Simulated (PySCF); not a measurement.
# BCCD(T)/STO-6G run of BH4O− (SMILES [BH3-]O)

What is the energy change on altering one bond length of BH4O− at BCCD(T)/STO-6G? 

Program for the calculation: PySCF 2.14.0.

7 further runs of the same task are left out: 7 set aside as unsound or not needed.

### 1 The structure to begin with

BH4O−: 6 atoms, total charge -1, spin state singlet. As SMILES, `[BH3-]O`. The shape is that of a GFN2-xTB optimisation.

Bond lengths: B1–O2 1.506 Å, B1–H3 1.247 Å, B1–H4 1.218 Å, B1–H5 1.247 Å, O2–H6 0.957 Å. Angles: B1–O2–H6 105.4°, O2–B1–H3 110.8°, O2–B1–H4 108.0°, O2–B1–H5 110.8°, H3–B1–H4 109.7°, H3–B1–H5 107.7°, H4–B1–H5 109.8°.

### 2 The energy at BCCD(T)/STO-6G

The input, input.py:

```python
from pyscf import gto, cc
from pyscf.cc.bccd import bccd_kernel_

molecule = gto.M(
    atom=[
    ('B', (-0.074670, -0.173680, -0.316420)),
    ('O', (-0.013550, 1.016190, 0.603980)),
    ('H', (1.062740, -0.650510, -0.499740)),
    ('H', (-0.542300, 0.195170, -1.379270)),
    ('H', (-0.789000, -1.072510, 0.169030)),
    ('H', (0.356770, 0.685330, 1.422430)),
],
    verbose=3,
    charge=-1,
    basis='sto-6g',
    max_memory=1860,
)

myscf = molecule.RHF()
myscf.conv_tol = 1e-10
myscf.kernel()
if not myscf.converged:
    myscf = myscf.newton().run(myscf.mo_coeff, myscf.mo_occ)

mycc = cc.CCSD(myscf, frozen=2).run()
mycc = bccd_kernel_(mycc, diis=True)
e_t = mycc.ccsd_t()
etot = mycc.e_tot + e_t
print(f'total energy: {etot:.8f} hartree')
```

On the command line:

```bash
$ OMP_NUM_THREADS=1 python input.py
```

Log:

```text
converged SCF energy = -101.390066211639
E(CCSD) = -101.4935919575093  E_corr = -0.1035257458703988
BCCD loop starts.

******** <class 'pyscf.cc.ccsd.CCSD'> ********
CC2 = 0
CCSD nocc = 7, nmo = 12
frozen orbitals 2
max_cycle = 50
direct = 0
conv_tol = 1e-07
conv_tol_normt = 1e-05
diis_space = 6
diis_start_cycle = 0
diis_start_energy_diff = 1e+09
Init E_corr(CCSD) = -0.103203262909222
cycle = 1  E_corr(CCSD) = -0.105493272757928  dE = -0.00229000985  norm(t1,t2) = 0.0236733
cycle = 2  E_corr(CCSD) = -0.104901133861754  dE = 0.000592138896  norm(t1,t2) = 0.00383084
cycle = 3  E_corr(CCSD) = -0.104808627538452  dE = 9.25063233e-05  norm(t1,t2) = 0.0016328
cycle = 4  E_corr(CCSD) = -0.104730318094867  dE = 7.83094436e-05  norm(t1,t2) = 0.000523098
cycle = 5  E_corr(CCSD) = -0.104729189269216  dE = 1.12882565e-06  norm(t1,t2) = 0.000128078
cycle = 6  E_corr(CCSD) = -0.104729893760856  dE = -7.0449164e-07  norm(t1,t2) = 3.1817e-05
cycle = 7  E_corr(CCSD) = -0.104730035687599  dE = -1.41926743e-07  norm(t1,t2) = 1.05568e-05
cycle = 8  E_corr(CCSD) = -0.104729850556009  dE = 1.8513159e-07  norm(t1,t2) = 1.95844e-06
cycle = 9  E_corr(CCSD) = -0.104729786123853  dE = 6.4432156e-08  norm(t1,t2) = 5.45486e-07
CCSD converged
E(CCSD) = -101.4933641268315  E_corr = -0.1047297861238529
BCC iter:    0  E:    -101.493364126832  dE:    2.278e-04  |t1|:    3.397e-03

******** <class 'pyscf.cc.ccsd.CCSD'> ********
CC2 = 0
CCSD nocc = 7, nmo = 12
frozen orbitals 2
max_cycle = 50
direct = 0
conv_tol = 1e-07
conv_tol_normt = 1e-05
diis_space = 6
diis_start_cycle = 0
diis_start_energy_diff = 1e+09
Init E_corr(CCSD) = -0.104573965747736
cycle = 1  E_corr(CCSD) = -0.104341781119516  dE = 0.000232184628  norm(t1,t2) = 0.00312881
cycle = 2  E_corr(CCSD) = -0.104412460164354  dE = -7.06790448e-05  norm(t1,t2) = 0.000401377
cycle = 3  E_corr(CCSD) = -0.104427510969236  dE = -1.50508049e-05  norm(t1,t2) = 0.000114451
cycle = 4  E_corr(CCSD) = -0.104434547240475  dE = -7.03627124e-06  norm(t1,t2) = 3.07799e-05
cycle = 5  E_corr(CCSD) = -0.104435979920795  dE = -1.43268032e-06  norm(t1,t2) = 9.9972e-06
cycle = 6  E_corr(CCSD) = -0.104436002537476  dE = -2.26166812e-08  norm(t1,t2) = 2.11888e-06
CCSD converged
E(CCSD) = -101.4933919318193  E_corr = -0.1044360025374765
BCC iter:    1  E:    -101.493391931819  dE:   -2.780e-05  |t1|:    1.397e-04

******** <class 'pyscf.cc.ccsd.CCSD'> ********
CC2 = 0
CCSD nocc = 7, nmo = 12
frozen orbitals 2
max_cycle = 50
direct = 0
conv_tol = 1e-07
conv_tol_normt = 1e-05
diis_space = 6
diis_start_cycle = 0
diis_start_energy_diff = 1e+09
Init E_corr(CCSD) = -0.104440386326198
cycle = 1  E_corr(CCSD) = -0.104448914389149  dE = -8.52806295e-06  norm(t1,t2) = 0.000125339
cycle = 2  E_corr(CCSD) = -0.10444623539178  dE = 2.67899737e-06  norm(t1,t2) = 1.65108e-05
cycle = 3  E_corr(CCSD) = -0.104445737894331  dE = 4.97497448e-07  norm(t1,t2) = 4.37106e-06
cycle = 4  E_corr(CCSD) = -0.10444551345808  dE = 2.24436252e-07  norm(t1,t2) = 1.04175e-06
cycle = 5  E_corr(CCSD) = -0.104445466309922  dE = 4.71481576e-08  norm(t1,t2) = 3.13916e-07
CCSD converged
E(CCSD) = -101.4933908897016  E_corr = -0.104445466309922
BCC iter:    2  E:    -101.493390889702  dE:    1.042e-06  |t1|:    4.478e-06
CCSD(T) correction = -0.00103336243470285
total energy: -101.49442425 hartree
```

Run time: 1.1 s. Hardware: 1 thread of Arm Neoverse V1, shared host; peak memory 0.12 GiB.

### 3 The distorted shape

The input, job.py:

```python
from pyscf import gto, scf, cc
from pyscf.cc.bccd import bccd_kernel_

molecule = gto.M(
    atom='''
B       -0.643376       0.064735      -0.224760
O       -0.582256       1.254605       0.695640
H        1.062740      -0.650510      -0.499740
H       -1.111006       0.433585      -1.287610
H       -1.357706      -0.834095       0.260690
H       -0.211936       0.923745       1.514090
''',
    verbose=3,
    max_memory=1860,
    charge=-1,
    basis='sto-6g',
    spin=0,
)

mf = scf.RHF(molecule)
mf.conv_tol = 1e-10
mf.kernel()
if not mf.converged:
    mf = mf.newton().run(mf.mo_coeff, mf.mo_occ)

mycc = cc.CCSD(mf, frozen=2).run()
mycc = bccd_kernel_(mycc, diis=True)
e_t = mycc.ccsd_t()
etot = mycc.e_tot + e_t
print('Final energy', etot)
```

On the command line:

```bash
$ OMP_NUM_THREADS=1 python job.py
```

Log:

```text
converged SCF energy = -101.281956702759
E(CCSD) = -101.4083041737281  E_corr = -0.1263474709687827
BCCD loop starts.

******** <class 'pyscf.cc.ccsd.CCSD'> ********
CC2 = 0
CCSD nocc = 7, nmo = 12
frozen orbitals 2
max_cycle = 50
direct = 0
conv_tol = 1e-07
conv_tol_normt = 1e-05
diis_space = 6
diis_start_cycle = 0
diis_start_energy_diff = 1e+09
Init E_corr(CCSD) = -0.124602922339881
cycle = 1  E_corr(CCSD) = -0.133623676243148  dE = -0.0090207539  norm(t1,t2) = 0.059721
cycle = 2  E_corr(CCSD) = -0.131733296650923  dE = 0.00189037959  norm(t1,t2) = 0.00889045
cycle = 3  E_corr(CCSD) = -0.131392862748197  dE = 0.000340433903  norm(t1,t2) = 0.0042017
cycle = 4  E_corr(CCSD) = -0.131065737146416  dE = 0.000327125602  norm(t1,t2) = 0.00156429
cycle = 5  E_corr(CCSD) = -0.131048840656584  dE = 1.68964898e-05  norm(t1,t2) = 0.000234496
cycle = 6  E_corr(CCSD) = -0.131044965750967  dE = 3.87490562e-06  norm(t1,t2) = 8.41883e-05
cycle = 7  E_corr(CCSD) = -0.131043435213219  dE = 1.53053775e-06  norm(t1,t2) = 2.47258e-05
cycle = 8  E_corr(CCSD) = -0.131042786360747  dE = 6.48852471e-07  norm(t1,t2) = 7.31469e-06
cycle = 9  E_corr(CCSD) = -0.131042621741796  dE = 1.64618951e-07  norm(t1,t2) = 1.96496e-06
cycle = 10  E_corr(CCSD) = -0.131042555035912  dE = 6.67058844e-08  norm(t1,t2) = 6.21204e-07
CCSD converged
E(CCSD) = -101.4077843596561  E_corr = -0.131042555035912
BCC iter:    0  E:    -101.407784359656  dE:    5.198e-04  |t1|:    1.187e-02

******** <class 'pyscf.cc.ccsd.CCSD'> ********
CC2 = 0
CCSD nocc = 7, nmo = 12
frozen orbitals 2
max_cycle = 50
direct = 0
conv_tol = 1e-07
conv_tol_normt = 1e-05
diis_space = 6
diis_start_cycle = 0
diis_start_energy_diff = 1e+09
Init E_corr(CCSD) = -0.13024158861275
cycle = 1  E_corr(CCSD) = -0.128995445672702  dE = 0.00124614294  norm(t1,t2) = 0.0108841
cycle = 2  E_corr(CCSD) = -0.129318639022547  dE = -0.00032319335  norm(t1,t2) = 0.0014953
cycle = 3  E_corr(CCSD) = -0.12942935547751  dE = -0.000110716455  norm(t1,t2) = 0.000682981
cycle = 4  E_corr(CCSD) = -0.129467108542825  dE = -3.77530653e-05  norm(t1,t2) = 0.000181991
cycle = 5  E_corr(CCSD) = -0.129467918767847  dE = -8.10225022e-07  norm(t1,t2) = 4.02812e-05
cycle = 6  E_corr(CCSD) = -0.129468722907023  dE = -8.04139176e-07  norm(t1,t2) = 1.7224e-05
cycle = 7  E_corr(CCSD) = -0.129468932034931  dE = -2.09127908e-07  norm(t1,t2) = 5.82071e-06
cycle = 8  E_corr(CCSD) = -0.129469012643526  dE = -8.06085947e-08  norm(t1,t2) = 1.40783e-06
CCSD converged
E(CCSD) = -101.4078742476325  E_corr = -0.1294690126435259
BCC iter:    1  E:    -101.407874247632  dE:   -8.989e-05  |t1|:    2.992e-04

******** <class 'pyscf.cc.ccsd.CCSD'> ********
CC2 = 0
CCSD nocc = 7, nmo = 12
frozen orbitals 2
max_cycle = 50
direct = 0
conv_tol = 1e-07
conv_tol_normt = 1e-05
diis_space = 6
diis_start_cycle = 0
diis_start_energy_diff = 1e+09
Init E_corr(CCSD) = -0.129480637718928
cycle = 1  E_corr(CCSD) = -0.129506132022607  dE = -2.54943037e-05  norm(t1,t2) = 0.000277086
cycle = 2  E_corr(CCSD) = -0.129499725727035  dE = 6.40629557e-06  norm(t1,t2) = 3.91458e-05
cycle = 3  E_corr(CCSD) = -0.129497452448126  dE = 2.27327891e-06  norm(t1,t2) = 1.3838e-05
cycle = 4  E_corr(CCSD) = -0.12949674929497  dE = 7.03153155e-07  norm(t1,t2) = 3.50811e-06
cycle = 5  E_corr(CCSD) = -0.129496637560579  dE = 1.11734392e-07  norm(t1,t2) = 9.90309e-07
cycle = 6  E_corr(CCSD) = -0.129496629281859  dE = 8.2787196e-09  norm(t1,t2) = 2.02485e-07
CCSD converged
E(CCSD) = -101.4078718304222  E_corr = -0.129496629281859
BCC iter:    2  E:    -101.407871830422  dE:    2.417e-06  |t1|:    1.847e-05

******** <class 'pyscf.cc.ccsd.CCSD'> ********
CC2 = 0
CCSD nocc = 7, nmo = 12
frozen orbitals 2
max_cycle = 50
direct = 0
conv_tol = 1e-07
conv_tol_normt = 1e-05
diis_space = 6
diis_start_cycle = 0
diis_start_energy_diff = 1e+09
Init E_corr(CCSD) = -0.129496697219565
cycle = 1  E_corr(CCSD) = -0.129496819624166  dE = -1.22404601e-07  norm(t1,t2) = 1.64383e-05
cycle = 2  E_corr(CCSD) = -0.129496673306232  dE = 1.46317934e-07  norm(t1,t2) = 2.66084e-06
cycle = 3  E_corr(CCSD) = -0.129496735247598  dE = -6.19413661e-08  norm(t1,t2) = 9.17646e-07
CCSD converged
E(CCSD) = -101.40787183776  E_corr = -0.1294967352475984
BCC iter:    3  E:    -101.407871837760  dE:   -7.338e-09  |t1|:    9.262e-07
CCSD(T) correction = -0.00219725035545489
Final energy -101.41006908811548
```

Run time: 1.1 s. Hardware: 1 thread of Arm Neoverse V1, shared host; peak memory 0.1 GiB.

### 4 What came out

Level: BCCD(T)/STO-6G, 2 core orbitals frozen.

| quantity | value |
| --- | --- |
| first shape: total energy | -101.49442 Eh |
| first shape: correlation energy (2 core orbitals frozen) | -104.4 mEh |
| first shape: (T) correction | -1.03 mEh |
| distorted shape: total energy | -101.41007 Eh |
| distorted shape: correlation energy (2 core orbitals frozen) | -128.1 mEh |
| distorted shape: (T) correction | -2.20 mEh |
| energy change with the B1–H3 bond stretched from 1.247 to 1.870 Å | 2.295 eV |

What this shows: With the B1–H3 bond stretched from 1.247 to 1.870 Å the energy rises by 2.30 eV (53 kcal/mol). The first shape isn't relaxed at this level, so the change isn't measured from a minimum. The minimal basis adds a large error of its own. The triples (first shape) make up 1.0 % of the correlation energy. The triples (distorted shape) make up 1.7 % of the correlation energy.
